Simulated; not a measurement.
# AlH4NO: molecular dynamics

The plan is to follow the molecule's vibrations and see whether its bonds hold. The start is relaxed first. Runs: 250 steps of 0.5 fs under a Langevin thermostat, set from 2000 K to 500 K by a schedule; 250 steps of 0.25 fs under a Langevin thermostat at 300 K.

All numbers below are computed with an electronic-structure code (RKS LDA/def2-SVP).

## (1) The starting structure

Bond lengths: Al1–H2 1.560 Å, Al1–N3 1.920 Å, N3–H4 1.060 Å, N3–H5 1.060 Å, Al1–O6 1.780 Å, O6–H7 1.010 Å. Angles: H2–Al1–N3 120.0°, H2–Al1–O6 120.0°, N3–Al1–O6 120.0°, Al1–N3–H4 120.0°, Al1–N3–H5 120.0°, H4–N3–H5 120.0°, Al1–O6–H7 109.5°.

Coordinates:

```xyz
7

Al    0.0000    0.0000    0.0000
H     0.0000    0.0000    1.5600
N     1.6627    0.0000   -0.9600
H     2.1293   -0.9179   -1.2118
H     2.1141    0.9179   -1.2382
O    -1.5415    0.0000   -0.8900
H    -2.0512   -0.8467   -0.6815
```

## (2) Preparing the start

File input.yaml:

```yaml
crystal:
  periodic: [false, false, false]
  atoms:
    - { symbol: Al, position_ang: [0.0, 0.0, 0.0] }
    - { symbol: H, position_ang: [0.0, 0.0, 1.56] }
    - { symbol: "N", position_ang: [1.6627, 0.0, -0.96] }
    - { symbol: H, position_ang: [2.1293, -0.9179, -1.2118] }
    - { symbol: H, position_ang: [2.1141, 0.9179, -1.2382] }
    - { symbol: O, position_ang: [-1.5415, 0.0, -0.89] }
    - { symbol: H, position_ang: [-2.0512, -0.8467, -0.6815] }
basis:
  gaussian: { orbitals: def2-SVP }
hamiltonian:
  xc: lda
relax:
  f_tol: 0.02
  max_steps: 40
```

Started as:

```bash
> dft run input.yaml --threads 1 --pin off --max-ram 2048MiB --backend cpu --events-out ev --progress --plain --runs-dir out
```

Standard output, cut to the lines that bear on the results:

```text
Warning: RAYON_NUM_THREADS=1 ignored (pool sized by the plan → 1); use --threads N
[...]
Functional definition: SPW92
[...]
740 factors; their error is unknown
[...]
mean field -10139.13869841 eV, -372.6064746116 hartree, gradient 4.3e-5 eV, S^2 0.000000; 0 other end points of the search recorded, 0 dependent functions left out
[...]
reference -10139.13873534 eV, -372.6064759688 hartree; 16, 16 occupied and 50, 50 virtual orbitals, 740 factors
relax step   1: F+E_penalty+E_count = -10139.13869841 eV  Δ(F+E_penalty+E_count) = +0.000e0 eV  max|allowed force component| = 2.398e0 eV/Å  Δτ_max = 0.0000 Å  (24 SCF iters, accepted)
[...]
relax step   3: F+E_penalty+E_count = -10139.53196076 eV  Δ(F+E_penalty+E_count) = -9.728e-2 eV  max|allowed force component| = 2.447e0 eV/Å  Δτ_max = 0.1944 Å  (33 SCF iters, accepted)
[...]
relax step   5: F+E_penalty+E_count = -10139.86644475 eV  Δ(F+E_penalty+E_count) = -7.878e-2 eV  max|allowed force component| = 5.165e-1 eV/Å  Δτ_max = 0.2000 Å  (31 SCF iters, accepted)
[...]
relax step   7: F+E_penalty+E_count = -10140.04102705 eV  Δ(F+E_penalty+E_count) = -8.729e-2 eV  max|allowed force component| = 3.869e-1 eV/Å  Δτ_max = 0.2000 Å  (27 SCF iters, accepted)
[...]
relax step   9: F+E_penalty+E_count = -10140.09745859 eV  Δ(F+E_penalty+E_count) = -1.007e-2 eV  max|allowed force component| = 1.672e-2 eV/Å  Δτ_max = 0.0951 Å  (26 SCF iters, accepted)
[...]
relax step  10: F+E_penalty+E_count = -10140.09762507 eV  Δ(F+E_penalty+E_count) = -1.665e-4 eV  max|allowed force component| = 2.045e-2 eV/Å  Δτ_max = 0.0218 Å  (26 SCF iters, accepted)
[...]
relax step  11: F+E_penalty+E_count = -10140.09768685 eV  Δ(F+E_penalty+E_count) = -6.178e-5 eV  max|allowed force component| = 4.090e-3 eV/Å  Δτ_max = 0.0044 Å  (27 SCF iters, accepted)
740 factors; their error is unknown
[...]
mean field -10140.09768685 eV, -372.6417167867 hartree, gradient 1.7e-5 eV, S^2 0.000000; 1 other end points of the search recorded, 0 dependent functions left out
[...]
reference -10140.09772131 eV, -372.6417180532 hartree; 16, 16 occupied and 50, 50 virtual orbitals, 740 factors
Total energy: -10140.09772131 eV, -372.6417180532 hartree
Atom 0 at     0.050909    -0.027059    -0.053159 Å, force     0.002463     0.001197     0.002578 eV/Å
Atom 1 at    -0.040862     0.507587     1.446465 Å, force    -0.000186    -0.000606    -0.001368 eV/Å
Atom 2 at     1.580722     0.021994    -0.924762 Å, force    -0.001243    -0.000653    -0.000596 eV/Å
Atom 3 at     1.711675    -0.303164    -1.886789 Å, force     0.000735    -0.000057    -0.000182 eV/Å
Atom 4 at     2.458770     0.378383    -0.539173 Å, force     0.000621     0.000788     0.000511 eV/Å
Atom 5 at    -1.274506    -0.667513    -0.907443 Å, force    -0.004090    -0.001202    -0.000495 eV/Å
Atom 6 at    -2.173309    -0.756927    -0.556639 Å, force     0.001700     0.000533    -0.000448 eV/Å
Dipole moment:     0.050682     0.013153     0.002972 e Å
```

Run time: 8.5 s. Hardware: 1 thread of Intel Xeon Platinum 8488C (Sapphire Rapids), shared host; peak memory 0.14 GiB.

The steps of the relaxation:

| step | energy from step 1 (eV) | largest force component (eV/Å) |
| --- | --- | --- |
| 1 | 0.0000 | 2.3977 |
| 2 | -0.2960 | 2.0541 |
| 3 | -0.3933 | 2.4472 |
| 4 | -0.6490 | 0.2959 |
| 5 | -0.7277 | 0.5165 |
| 6 | -0.8150 | 0.6592 |
| 7 | -0.9023 | 0.3869 |
| 8 | -0.9487 | 0.2106 |
| 9 | -0.9588 | 0.0167 |
| 10 | -0.9589 | 0.0205 |
| 11 | -0.9590 | 0.0041 |

Step 1 is the start.

After: Bond lengths: Al1–H2 1.595 Å, Al1–N3 1.761 Å, N3–H4 1.024 Å, N3–H5 1.023 Å, Al1–O6 1.702 Å, O6–H7 0.969 Å. Angles: H2–Al1–N3 120.4°, H2–Al1–O6 123.6°, N3–Al1–O6 116.0°, Al1–N3–H4 124.6°, Al1–N3–H5 124.7°, H4–N3–H5 110.8°, Al1–O6–H7 125.1°.

## (3) Run 1

250 steps of 0.5 fs under a Langevin thermostat, set from 2000 K to 500 K by a schedule, from the relaxed start.

File input.yaml:

```yaml
crystal:
  periodic: [false, false, false]
  atoms:
    - { symbol: Al, position_ang: [0.050909, -0.027059, -0.053159] }
    - { symbol: H, position_ang: [-0.040862, 0.507587, 1.446465] }
    - { symbol: "N", position_ang: [1.580722, 0.021994, -0.924762] }
    - { symbol: H, position_ang: [1.711675, -0.303164, -1.886789] }
    - { symbol: H, position_ang: [2.45877, 0.378383, -0.539173] }
    - { symbol: O, position_ang: [-1.274506, -0.667513, -0.907443] }
    - { symbol: H, position_ang: [-2.173309, -0.756927, -0.556639] }
basis:
  gaussian: { orbitals: def2-SVP }
hamiltonian:
  xc: lda
md:
  timestep: 0.5
  n_steps: 250
  ensemble: nvt_langevin
  temperature: 2000.0
  initial_velocities: maxwell_boltzmann
  seed: 357765
  friction: 0.001
  temperature_schedule:
    - { n_steps: 62, end_temperature: 2000.0 }
    - { n_steps: 188, end_temperature: 500.0 }
```

Started as:

```bash
> dft run input.yaml --threads 1 --pin off --max-ram 2048MiB --backend cpu --events-out ev --progress --plain --runs-dir out
```

Standard output, cut to the lines that bear on the results:

```text
Warning: RAYON_NUM_THREADS=1 ignored (pool sized by the plan → 1); use --threads N
[...]
[... 1 set-up line as earlier in the session ...]
[...]
740 factors; their error is unknown
[...]
mean field -10140.09768682 eV, -372.6417167856 hartree, gradient 7.7e-6 eV, S^2 0.000000; 0 other end points of the search recorded, 0 dependent functions left out
[...]
reference -10140.09772117 eV, -372.6417180477 hartree; 16, 16 occupied and 50, 50 virtual orbitals, 740 factors
md step     0: t =     0.00 fs  T =  1714.3 K (target 2000.0 K)  F+E_penalty+E_count = -10140.09768682 eV  E_kin = 1.551120 eV  (25 SCF iters)
[...]
md step    18: t =     9.00 fs  T =   799.9 K (target 2000.0 K)  F+E_penalty+E_count = -10139.33467418 eV  E_kin = 0.723753 eV  (26 SCF iters)
[...]
md step    36: t =    18.00 fs  T =   725.6 K (target 2000.0 K)  F+E_penalty+E_count = -10139.27052238 eV  E_kin = 0.656511 eV  (29 SCF iters)
[...]
md step    54: t =    27.00 fs  T =   782.3 K (target 2000.0 K)  F+E_penalty+E_count = -10139.43236618 eV  E_kin = 0.707851 eV  (28 SCF iters)
[...]
md step    72: t =    36.00 fs  T =   656.2 K (target 1924.2 K)  F+E_penalty+E_count = -10139.31676025 eV  E_kin = 0.593756 eV  (27 SCF iters)
md step    73: t =    36.50 fs  T =   690.1 K (target 1916.2 K)  F+E_penalty+E_count = -10139.36175928 eV  E_kin = 0.624384 eV  (27 SCF iters)
```

## (4) The log goes on: dynamics from the start

The log, continued, cut to the lines that bear on the results:

```text
md step    74: t =    37.00 fs  T =   722.8 K (target 1908.2 K)  F+E_penalty+E_count = -10139.40964863 eV  E_kin = 0.653985 eV  (28 SCF iters)
[...]
md step    98: t =    49.00 fs  T =   748.1 K (target 1716.8 K)  F+E_penalty+E_count = -10139.50898810 eV  E_kin = 0.676919 eV  (27 SCF iters)
[...]
md step   122: t =    61.00 fs  T =   680.3 K (target 1525.3 K)  F+E_penalty+E_count = -10139.42206447 eV  E_kin = 0.615565 eV  (27 SCF iters)
[...]
md step   146: t =    73.00 fs  T =   856.7 K (target 1333.8 K)  F+E_penalty+E_count = -10139.57580364 eV  E_kin = 0.775202 eV  (26 SCF iters)
[...]
md step   170: t =    85.00 fs  T =   600.0 K (target 1142.3 K)  F+E_penalty+E_count = -10139.41477943 eV  E_kin = 0.542900 eV  (28 SCF iters)
md step   171: t =    85.50 fs  T =   613.3 K (target 1134.3 K)  F+E_penalty+E_count = -10139.43458048 eV  E_kin = 0.554922 eV  (27 SCF iters)
```

## (5) More of the same log: dynamics from the start

The log, continued, cut to the lines that bear on the results:

```text
md step   172: t =    86.00 fs  T =   650.2 K (target 1126.3 K)  F+E_penalty+E_count = -10139.45917989 eV  E_kin = 0.588292 eV  (28 SCF iters)
[...]
md step   191: t =    95.50 fs  T =   808.4 K (target 974.7 K)  F+E_penalty+E_count = -10139.61880894 eV  E_kin = 0.731419 eV  (28 SCF iters)
[...]
md step   210: t =   105.00 fs  T =   574.1 K (target 823.1 K)  F+E_penalty+E_count = -10139.41712623 eV  E_kin = 0.519451 eV  (28 SCF iters)
[...]
md step   229: t =   114.50 fs  T =   881.7 K (target 671.5 K)  F+E_penalty+E_count = -10139.67900472 eV  E_kin = 0.797764 eV  (27 SCF iters)
[...]
md step   248: t =   124.00 fs  T =   416.6 K (target 519.9 K)  F+E_penalty+E_count = -10139.20596200 eV  E_kin = 0.376923 eV  (28 SCF iters)
md step   249: t =   124.50 fs  T =   473.9 K (target 512.0 K)  F+E_penalty+E_count = -10139.25553505 eV  E_kin = 0.428805 eV  (27 SCF iters)
[...]
md step   250: t =   125.00 fs  T =   508.8 K (target 504.0 K)  F+E_penalty+E_count = -10139.29499628 eV  E_kin = 0.460362 eV  (26 SCF iters)
Total energy: -10139.29503155 eV, -372.6122197485 hartree
Atom 0 at    -0.222989    -0.479652    -0.282081 Å, force     3.409677     0.939804     4.374306 eV/Å
Atom 1 at    -0.292590    -0.862117     1.321963 Å, force    -0.163867    -0.078205    -0.504395 eV/Å
Atom 2 at     1.346503     0.198952    -0.554016 Å, force    -0.985775    -0.404835     0.043550 eV/Å
Atom 3 at     1.614901     0.705393    -1.379050 Å, force     1.095854     0.390021    -0.228708 eV/Å
Atom 4 at     1.896128     0.019455     0.284768 Å, force     0.852253     0.589497    -0.261827 eV/Å
Atom 5 at    -1.397061    -0.803266    -1.283260 Å, force    -3.489644    -1.212872    -3.037848 eV/Å
Atom 6 at    -1.728711    -1.661918    -0.970724 Å, force    -0.718498    -0.223410    -0.385077 eV/Å
Dipole moment:     0.142982    -0.077235    -0.069367 e Å
```

It took 2.4 min on 1 thread of Intel Xeon Platinum 8488C (Sapphire Rapids), shared host; peak memory 0.12 GiB.

## (6) What the atoms did

One step in 13; energies are changes from step 0:

| time (fs) | T (K) | potential energy change (meV/atom) |
| --- | --- | --- |
| 0.0 | 1714 | 0.0 |
| 6.5 | 735 | 118.0 |
| 13.0 | 661 | 126.3 |
| 19.5 | 946 | 91.3 |
| 26.0 | 846 | 89.1 |
| 32.5 | 623 | 113.7 |
| 39.0 | 658 | 101.1 |
| 45.5 | 860 | 70.6 |
| 52.0 | 712 | 90.9 |
| 58.5 | 710 | 94.4 |
| 65.0 | 618 | 114.2 |
| 71.5 | 997 | 57.8 |
| 78.0 | 900 | 70.1 |
| 84.5 | 598 | 98.6 |
| 91.0 | 984 | 50.1 |
| 97.5 | 724 | 77.6 |
| 104.0 | 426 | 116.4 |
| 110.5 | 642 | 90.8 |
| 117.0 | 917 | 59.4 |
| 123.5 | 366 | 134.4 |
| 125.0 | 509 | 114.7 |

time (fs), T (K) and a bar:
```
      0.0       1714 ##############################
      5.5        840 ##########
     11.0        765 #########
     16.5        517 ###
     21.5       1009 ##############
     27.0        782 #########
     32.5        623 #####
     38.0        750 ########
     43.5        919 ############
     49.0        748 ########
     54.5        606 #####
     60.0        670 #######
     65.0        618 #####
     70.5        964 #############
     76.0        736 ########
     81.5        982 ##############
     87.0        721 ########
     92.5        877 ###########
     98.0        641 ######
    103.5        381 
    108.5        729 ########
    114.0        814 ##########
    119.5        661 ######
    125.0        509 ###
```

Maxima of the velocity power spectrum (cm⁻¹, relative height; resolution about 530 cm⁻¹): 800 (100), 1400 (33), 1870 (25).

[end of part 1 of 2]
